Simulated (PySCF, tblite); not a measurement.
# C5H13N: protonation, NMR shifts

What do calculations give for the protonation, NMR shifts of C5H13N (`CC(C)N(C)C`)?

Computed with tblite 0.8.0 and PySCF 2.14.0 and routines of our own; the level stands in each step. Atoms count from 0.

### Step 1. The system as given

19 atoms, charge 0, multiplicity 1; geometry from: start built from the parent or by distance geometry.

### Step 2. Geometry optimisation with GFN2-xTB

Job settings and geometry (Å):

```
{"job": {"kind": "relax", "xc": "GFN2-xTB", "basis": "xTB"}, "charge": 0, "multiplicity": 1}
C      0.963700    -0.848300     1.075700
C      0.713400     0.348200     0.106400
C      1.679800     0.215700    -1.076000
N     -0.672000     0.558100    -0.335100
C     -1.301200    -0.638500    -0.898500
C     -1.524400     1.077100     0.745900
H      1.989400    -0.856200     1.410500
H      0.329400    -0.758100     1.977800
H      0.754200    -1.809700     0.594900
H      1.031200     1.246400     0.663500
H      1.505900    -0.713500    -1.639100
H      2.699700     0.240300    -0.752700
H      1.505700     1.062600    -1.754500
H     -2.273000    -0.373300    -1.327900
H     -0.723000    -1.004300    -1.750900
H     -1.451500    -1.442200    -0.165700
H     -2.499400     1.355000     0.365400
H     -1.661500     0.354800     1.570100
H     -1.086100     2.004500     1.175200
```

Run with:

```sh
$ OMP_NUM_THREADS=1 python redox_run.py task.json out
```

The driver reads the jobs from task.json and runs them one after another.

What it wrote:

```text
step      E/eV     max force
  0    -551.04400    1.269
  1    -551.09555    0.461
  2    -551.10901    0.298
  3    -551.12607    0.198
  4    -551.13181    0.184
  5    -551.13948    0.181
  6    -551.14264    0.135
  7    -551.14414    0.076
  8    -551.14483    0.078
  9    -551.14548    0.095
 10    -551.14603    0.072
 11    -551.14651    0.051
 12    -551.14700    0.070
 13    -551.14758    0.077
 14    -551.14819    0.089
 15    -551.14866    0.060
 16    -551.14898    0.046
 17    -551.14923    0.042
 18    -551.14952    0.044
 19    -551.14984    0.045
 20    -551.15019    0.044
 21    -551.15055    0.049
 22    -551.15099    0.050
 23    -551.15145    0.057
 24    -551.15177    0.036
 25    -551.15193    0.029
 26    -551.15202    0.027
 27    -551.15214    0.030
 28    -551.15230    0.033
 29    -551.15245    0.029
 30    -551.15255    0.026
 31    -551.15265    0.025
 32    -551.15277    0.031
 33    -551.15295    0.038
 34    -551.15315    0.035
 35    -551.15336    0.033
 36    -551.15355    0.034
 37    -551.15370    0.032
 38    -551.15380    0.017
 39    -551.15385    0.014
 40    -551.15387    0.011
 41    -551.15389    0.009
```

Step by step: (not every step is listed)

```
step  energy from step 0 (eV)  largest force (eV/Å)
   0                   0.0000                1.2691
   1                  -0.0516                0.4611
   2                  -0.0650                0.2976
   3                  -0.0821                0.1980
   4                  -0.0878                0.1845
   5                  -0.0955                0.1807
   6                  -0.0986                0.1348
   7                  -0.1001                0.0761
   8                  -0.1008                0.0782
  10                  -0.1020                0.0720
  12                  -0.1030                0.0704
  14                  -0.1042                0.0888
  16                  -0.1050                0.0462
  18                  -0.1055                0.0436
  20                  -0.1062                0.0435
  22                  -0.1070                0.0497
  24                  -0.1078                0.0361
  26                  -0.1080                0.0267
  28                  -0.1083                0.0326
  30                  -0.1086                0.0256
  32                  -0.1088                0.0308
  34                  -0.1091                0.0347
  36                  -0.1096                0.0345
  37                  -0.1097                0.0324
  38                  -0.1098                0.0171
  39                  -0.1099                0.0145
  40                  -0.1099                0.0112
  41                  -0.1099                0.0093
```

Distances of close pairs at the start and the end, largest changes first:

```
  bond  before (Å)  after (Å)  change (Å)
 N3–C5       1.471      1.445      -0.026
 C0–C1       1.560      1.535      -0.025
C5–H18       1.112      1.089      -0.023
 C0–H7       1.106      1.088      -0.019
 N3–C4       1.465      1.447      -0.018
C2–H11       1.070      1.087      +0.017
C2–H10       1.100      1.087      -0.013
C2–H12       1.099      1.086      -0.013
```

The end geometry stands in the next job.

### Step 3. Vibrational analysis with GFN2-xTB

Job settings and geometry (Å):

```
{"job": {"kind": "ir", "xc": "GFN2-xTB", "basis": "xTB"}, "charge": 0, "multiplicity": 1}
C      0.968263    -0.865115     1.076110
C      0.727603     0.326168     0.137862
C      1.635141     0.225886    -1.089756
N     -0.657037     0.521009    -0.277535
C     -1.288311    -0.626727    -0.891291
C     -1.502097     1.081707     0.752450
H      1.996455    -0.850650     1.428796
H      0.310078    -0.816340     1.940873
H      0.797404    -1.805580     0.557590
H      1.000569     1.242843     0.675251
H      1.534909    -0.739842    -1.578312
H      2.673704     0.347004    -0.792558
H      1.378150     1.006331    -1.800279
H     -2.220542    -0.298096    -1.352205
H     -0.647467    -1.028616    -1.671153
H     -1.526326    -1.427775    -0.174898
H     -2.451616     1.372705     0.301917
H     -1.717772     0.381776     1.575492
H     -1.030715     1.971814     1.166722
```

What it wrote:

```text
mode    cm-1     km/mol
  1      69.5      0.37
  2     181.8      0.20
  3     210.9      0.08
  4     213.9      0.26
  5     239.6      0.27
  6     263.9      3.06
  7     305.0      0.35
  8     342.2      0.98
  9     430.4      2.72
 10     462.6      8.39
 11     540.6      1.94
 12     788.1      8.52
 13     921.3      5.22
 14     934.0      2.43
 15     969.4      0.22
 16    1018.3     11.26
 17    1046.2      4.11
 18    1076.9      5.75
 19    1106.2     21.91
 20    1124.1     10.39
 21    1154.6     20.81
 22    1169.9     22.52
 23    1225.5     16.49
 24    1281.4     22.51
 25    1309.7     12.01
 26    1359.6     13.63
 27    1392.8      6.63
 28    1406.6      7.68
 29    1413.9      1.81
 30    1426.4      0.30
 31    1481.8      0.67
 32    1489.4      3.46
 33    1491.8      6.79
 34    1493.0      1.19
 35    1502.7      4.02
 36    1506.8      2.80
 37    1511.1      0.57
 38    1513.1      2.01
 39    2836.7     59.05
 40    2852.5    121.90
 41    2911.7     51.83
 42    2993.0      1.82
 43    2997.6     85.58
 44    3013.1     38.71
 45    3030.8     33.41
 46    3032.6      0.27
 47    3036.4     72.02
 48    3040.0      8.75
 49    3043.8     35.95
 50    3047.2     76.65
 51    3052.7     29.93
ZPE 456.156  H(298)-E 480.418  G(298)-E 373.861 kJ/mol  S 357.39 J/(mol K)
```

Which atoms move in the most intense modes:

```
cm⁻¹  km/mol                                 atoms
2837    59.0                              H17 86 %
2852   121.9                              H15 86 %
2912    51.8                               H9 93 %
2998    85.6                    H16 55 %, H13 38 %
3013    38.7                              H18 92 %
3036    72.0  H8 35 %, H10 21 %, H6 14 %, H11 10 %
3044    36.0           H6 31 %, H11 28 %, H14 18 %
3047    76.7                    H14 63 %, H10 19 %
```

### Step 4. Geometry optimisation at PBE0-D3(BJ)/def2-SVP

The job, as its differences from that of step 3:

```diff
@@ -1,2 +1,2 @@
-{"job": {"kind": "ir", "xc": "GFN2-xTB", "basis": "xTB"}, "charge": 0, "multiplicity": 1}
+{"job": {"xc": "PBE0", "basis": "def2-SVP", "d3": "d3bj", "grid": 1, "kind": "geom"}, "charge": 0, "multiplicity": 1}
 C      0.968263    -0.865115     1.076110
```

What it wrote:

```text
step   0  E = -252.61690909  max force = 0.012950
step   1  E = -252.61883445  max force = 0.002104
step   2  E = -252.61888605  max force = 0.000233
step   3  E = -252.61889898  max force = 0.000210
optimisation converged
```

It took 29 s on 1 thread of Arm Neoverse V2, shared host; peak memory 0.63 GiB.

Along the way:

```
step  energy from step 0 (eV)  largest force component (eV/Å)
   0                   0.0000                          0.6659
   1                  -0.0524                          0.1082
   2                  -0.0538                          0.0120
   3                  -0.0541                          0.0108
```

Close pairs (by a distance rule), those that changed most:

```
  bond  before (Å)  after (Å)  change (Å)
C2–H10       1.087      1.102      +0.015
 C0–H8       1.087      1.102      +0.014
 C0–H6       1.087      1.101      +0.014
C2–H11       1.087      1.100      +0.013
C2–H12       1.086      1.100      +0.013
 C0–H7       1.088      1.101      +0.013
C4–H14       1.086      1.099      +0.013
C4–H15       1.101      1.113      +0.012
```

The next job starts from the end point, and lists it.

```
                         at the end point                value
  point group (found at 0.08 Å tolerance)                   C1
rotational constants (GHz, main isotopes)  4.484, 2.700, 2.380
                        dipole moment (D)                 0.47
```

### Step 5. Harmonic vibrations (C₅H₁₃N): PBE0-D3(BJ)/def2-SVP

Job settings and geometry (Å):

```
{"job": {"xc": "PBE0", "basis": "def2-SVP", "d3": "d3bj", "grid": 2, "kind": "hessian"}, "charge": 0, "multiplicity": 1}
C      0.975540    -0.823807     1.107740
C      0.718875     0.334148     0.138604
C      1.641994     0.257562    -1.071558
N     -0.673322     0.490843    -0.270187
C     -1.265212    -0.637598    -0.939770
C     -1.530197     1.029666     0.750771
H      2.015935    -0.807863     1.466528
H      0.319096    -0.768918     1.989714
H      0.809688    -1.798726     0.622402
H      0.964931     1.270627     0.669755
H      1.531601    -0.695187    -1.613241
H      2.694510     0.331275    -0.759257
H      1.422032     1.077683    -1.770144
H     -2.221726    -0.336118    -1.396297
H     -0.615972    -0.994057    -1.752262
H     -1.480253    -1.503104    -0.273541
H     -2.501432     1.312648     0.313442
H     -1.743807     0.329562     1.590720
H     -1.081377     1.938749     1.180784
```

What it wrote:

```text
coarse grid: 14552 points
cycle   1  E = -252.5444430563  dE =  3.158e-01  |g| = 3.716e-01  |ddm| = 4.074e+00
cycle   2  E = -252.5410575751  dE =  3.385e-03  |g| = 4.029e-01  |ddm| = 9.795e-01
cycle   3  E = -252.5841701828  dE = -4.311e-02  |g| = 4.499e-02  |ddm| = 5.282e-01
cycle   4  E = -252.5844772619  dE = -3.071e-04  |g| = 2.411e-02  |ddm| = 6.815e-02
cycle   5  E = -252.5845998172  dE = -1.226e-04  |g| = 4.561e-03  |ddm| = 2.781e-02
cycle   6  E = -252.5846041278  dE = -4.311e-06  |g| = 1.017e-03  |ddm| = 6.193e-03
final grid: 136872 points
cycle   7  E = -252.6190302113  dE = -3.937e-05  |g| = 8.870e-03  |ddm| = 3.408e-02
cycle   8  E = -252.6190235766  dE =  6.635e-06  |g| = 1.022e-02  |ddm| = 2.147e-02
cycle   9  E = -252.6190515673  dE = -2.799e-05  |g| = 6.503e-04  |ddm| = 1.216e-02
cycle  10  E = -252.6190516533  dE = -8.600e-08  |g| = 2.163e-04  |ddm| = 8.736e-04
cycle  11  E = -252.6190516629  dE = -9.600e-09  |g| = 4.500e-05  |ddm| = 2.337e-04
cycle  12  E = -252.6190516633  dE = -3.686e-10  |g| = 1.927e-05  |ddm| = 6.989e-05
cycle  13  E = -252.6190516634  dE = -8.640e-11  |g| = 1.899e-06  |ddm| = 2.065e-05
converged SCF energy = -252.6190516634

mode    cm-1
  1      76.4
  2     212.8
  3     232.2
  4     243.8
  5     254.1
  6     260.0
  7     307.3
  8     344.7
  9     427.4
 10     468.1
 11     541.7
 12     770.4
 13     904.4
 14     914.7
 15     943.1
 16    1029.6
 17    1076.6
 18    1109.4
 19    1127.0
 20    1144.2
 21    1177.8
 22    1189.1
 23    1281.2
 24    1332.7
 25    1336.0
 26    1381.2
 27    1382.1
 28    1410.1
 29    1420.8
 30    1442.5
 31    1448.7
 32    1455.3
 33    1460.3
 34    1468.3
 35    1471.8
 36    1483.6
 37    1487.8
 38    1497.4
 39    2939.6
 40    2952.5
 41    3052.7
 42    3053.6
 43    3057.9
 44    3079.4
 45    3089.0
 46    3137.2
 47    3145.0
 48    3148.9
 49    3151.6
 50    3154.2
 51    3166.7
ZPE 464.407  H(298)-E 488.241  G(298)-E 382.729 kJ/mol  S 353.89 J/(mol K)
```

Run time: 9 min. Hardware: 1 thread of Arm Neoverse V2, shared host; peak memory 2.1 GiB.

Zero-point energy 464.41 kJ/mol (xTB gave 456.16).

### Step 6. Single point (C5H13N): wB97X-D3(BJ)/def2-TZVP

Geometry: PBE0-D3(BJ)/def2-SVP.

The job, as its differences from that of step 5:

```diff
@@ -1,2 +1,2 @@
-{"job": {"xc": "PBE0", "basis": "def2-SVP", "d3": "d3bj", "grid": 2, "kind": "hessian"}, "charge": 0, "multiplicity": 1}
+{"job": {"kind": "sp", "xc": "wB97X", "basis": "def2-TZVP", "d3": "d3bj", "grid": 2}, "charge": 0, "multiplicity": 1}
 C      0.975540    -0.823807     1.107740
```

What it wrote:

```text
coarse grid: 14552 points
cycle   1  E = -253.3307397486  dE =  6.510e-01  |g| = 2.800e-01  |ddm| = 2.852e+00
cycle   2  E = -253.3476225836  dE = -1.688e-02  |g| = 1.547e-01  |ddm| = 3.576e-01
cycle   3  E = -253.3520966663  dE = -4.474e-03  |g| = 5.041e-02  |ddm| = 1.329e-01
cycle   4  E = -253.3526069694  dE = -5.103e-04  |g| = 1.454e-02  |ddm| = 5.255e-02
cycle   5  E = -253.3526529504  dE = -4.598e-05  |g| = 3.512e-03  |ddm| = 1.462e-02
cycle   6  E = -253.3526564408  dE = -3.490e-06  |g| = 6.976e-04  |ddm| = 6.012e-03
final grid: 136872 points
cycle   7  E = -253.3325155013  dE = -6.417e-05  |g| = 3.380e-03  |ddm| = 4.562e-02
cycle   8  E = -253.3325173856  dE = -1.884e-06  |g| = 2.146e-03  |ddm| = 6.503e-03
cycle   9  E = -253.3325183904  dE = -1.005e-06  |g| = 2.952e-04  |ddm| = 1.478e-03
cycle  10  E = -253.3325184181  dE = -2.769e-08  |g| = 1.251e-04  |ddm| = 7.623e-04
cycle  11  E = -253.3325184217  dE = -3.609e-09  |g| = 3.197e-05  |ddm| = 1.552e-04
converged SCF energy = -253.3325184217
```

Wall time 16 s (1 thread of Arm Neoverse V2, shared host); peak memory 1.1 GiB.

### Step 7. Optimising the geometry with GFN2-xTB

This step treats C5H14N+, `CC(C)[NH+](C)C`.

Job settings and geometry (Å):

```
{"job": {"kind": "relax", "xc": "GFN2-xTB", "basis": "xTB"}, "charge": 1, "multiplicity": 1}
C      0.991800    -0.829900     1.102500
C      0.708100     0.342800     0.115600
C      1.659400     0.249900    -1.068400
N     -0.675800     0.505500    -0.290800
C     -1.268400    -0.641400    -0.928400
C     -1.541200     1.027900     0.742000
H      2.016400    -0.802000     1.455500
H      0.330500    -0.759900     1.994700
H      0.818700    -1.805600     0.621200
H      0.955600     1.267900     0.675100
H      1.524700    -0.699200    -1.620100
H      2.686100     0.324600    -0.759400
H      1.410900     1.080000    -1.753500
H     -2.214300    -0.338000    -1.405200
H     -0.623400    -0.977100    -1.751800
H     -1.486600    -1.501200    -0.252500
H     -2.500200     1.318800     0.316400
H     -1.747300     0.318100     1.587200
H     -1.083500     1.944600     1.189200
H     -0.755000    -0.307800     0.395200
```

What it wrote:

```text
step      E/eV     max force
  0    -550.58583    3.186
  1    -550.92118    1.861
  2    -551.08698    1.245
  3    -551.27432    2.278
  4    -551.54806    2.292
  5    -551.79851    2.191
  6    -552.05268    1.350
  7    -552.27098    0.905
  8    -552.38422    1.036
  9    -552.59329    1.315
 10    -552.73043    0.854
 11    -552.86368    0.752
 12    -552.96086    0.861
 13    -553.05788    1.214
 14    -553.14372    0.959
 15    -553.21715    0.652
 16    -553.26110    0.557
 17    -553.30443    0.769
 18    -553.34013    0.533
 19    -553.36097    0.313
 20    -553.37824    0.360
 21    -553.39960    0.449
 22    -553.41594    0.362
 23    -553.42490    0.243
 24    -553.43065    0.187
 25    -553.43669    0.276
 26    -553.44327    0.315
 27    -553.44856    0.200
 28    -553.45140    0.104
 29    -553.45283    0.095
 30    -553.45406    0.083
 31    -553.45539    0.088
 32    -553.45674    0.088
 33    -553.45833    0.115
 34    -553.46053    0.176
 35    -553.46351    0.203
 36    -553.46696    0.170
 37    -553.47032    0.120
 38    -553.47344    0.143
 39    -553.47663    0.148
 40    -553.47979    0.151
 41    -553.48247    0.111
 42    -553.48490    0.112
 43    -553.48760    0.151
 44    -553.49121    0.174
 45    -553.49647    0.178
 46    -553.50197    0.290
 47    -553.50910    0.307
 48    -553.51929    0.285
 49    -553.54256    0.401
 50    -553.54339    0.621
 51    -553.57136    0.402
 52    -553.58376    0.699
 53    -553.60835    0.277
 54    -553.62683    0.217
 55    -553.65362    0.565
 56    -553.66950    0.219
 57    -553.68332    0.216
 58    -553.69820    0.519
 59    -553.71354    0.558
 60    -553.72360    0.262
 61    -553.73380    0.216
 62    -553.74432    0.192
 63    -553.75801    0.173
 64    -553.76262    0.169
 65    -553.76857    0.176
 66    -553.77415    0.178
 67    -553.78321    0.234
 68    -553.79202    0.259
 69    -553.80310    0.268
 70    -553.81162    0.273
 71    -553.82063    0.349
 72    -553.83106    0.342
 73    -553.84134    0.285
 74    -553.85086    0.322
 75    -553.85930    0.317
 76    -553.86838    0.241
 77    -553.87814    0.294
 78    -553.88692    0.176
 79    -553.89228    0.140
 80    -553.89559    0.103
 81    -553.89732    0.083
 82    -553.89890    0.069
 83    -553.89986    0.060
 84    -553.90063    0.066
 85    -553.90129    0.058
 86    -553.90187    0.052
 87    -553.90247    0.064
 88    -553.90330    0.072
 89    -553.90454    0.086
 90    -553.90612    0.092
 91    -553.90769    0.082
 92    -553.90898    0.081
 93    -553.91027    0.071
 94    -553.91166    0.071
 95    -553.91309    0.060
 96    -553.91390    0.056
 97    -553.91451    0.049
 98    -553.91521    0.056
 99    -553.91622    0.082
100    -553.91737    0.085
101    -553.91837    0.097
102    -553.91917    0.082
103    -553.91999    0.085
104    -553.92115    0.072
105    -553.92240    0.076
106    -553.92329    0.059
107    -553.92396    0.058
108    -553.92467    0.059
109    -553.92561    0.077
110    -553.92654    0.066
111    -553.92718    0.052
112    -553.92757    0.044
113    -553.92789    0.037
114    -553.92819    0.031
115    -553.92842    0.023
116    -553.92854    0.022
117    -553.92867    0.021
118    -553.92882    0.029
119    -553.92900    0.026
120    -553.92915    0.026
121    -553.92924    0.019
122    -553.92931    0.016
123    -553.92939    0.020
124    -553.92947    0.020
125    -553.92955    0.022
126    -553.92962    0.019
127    -553.92968    0.015
128    -553.92974    0.017
129    -553.92981    0.015
130    -553.92987    0.018
131    -553.92993    0.016
132    -553.92998    0.014
133    -553.93003    0.012
134    -553.93007    0.013
135    -553.93011    0.013
136    -553.93014    0.014
137    -553.93018    0.014
138    -553.93022    0.013
139    -553.93026    0.013
140    -553.93029    0.011
141    -553.93031    0.010
142    -553.93033    0.011
143    -553.93035    0.010
144    -553.93038    0.011
145    -553.93040    0.007
```

Step by step: (not every step is listed)

```
step  energy from step 0 (eV)  largest force (eV/Å)
   0                   0.0000                3.1862
   1                  -0.3354                1.8610
   2                  -0.5012                1.2452
   3                  -0.6885                2.2779
   4                  -0.9622                2.2925
   5                  -1.2127                2.1908
   6                  -1.4669                1.3499
   7                  -1.6852                0.9054
   8                  -1.7984                1.0358
  21                  -2.8138                0.4489
  34                  -2.8747                0.1758
  47                  -2.9233                0.3070
  60                  -3.1378                0.2617
  73                  -3.2555                0.2850
  86                  -3.3160                0.0522
  99                  -3.3304                0.0818
 112                  -3.3417                0.0439
 125                  -3.3437                0.0216
 138                  -3.3444                0.0132
 140                  -3.3445                0.0110
 141                  -3.3445                0.0098
 142                  -3.3445                0.0112
 143                  -3.3445                0.0102
 144                  -3.3446                0.0107
 145                  -3.3446                0.0073
```

Close pairs (by a distance rule), those that changed most:

```
  bond  before (Å)  after (Å)  change (Å)
 C1–N3       1.451      1.516      +0.064
N3–H19       1.067      1.027      -0.040
 C0–C1       1.559      1.522      -0.037
C5–H17       1.123      1.088      -0.035
 N3–C4       1.440      1.474      +0.035
C5–H18       1.118      1.088      -0.030
 N3–C5       1.445      1.474      +0.029
C4–H15       1.115      1.089      -0.027
```

The next job starts from the end point, and lists it.

[end of part 1 of 4]
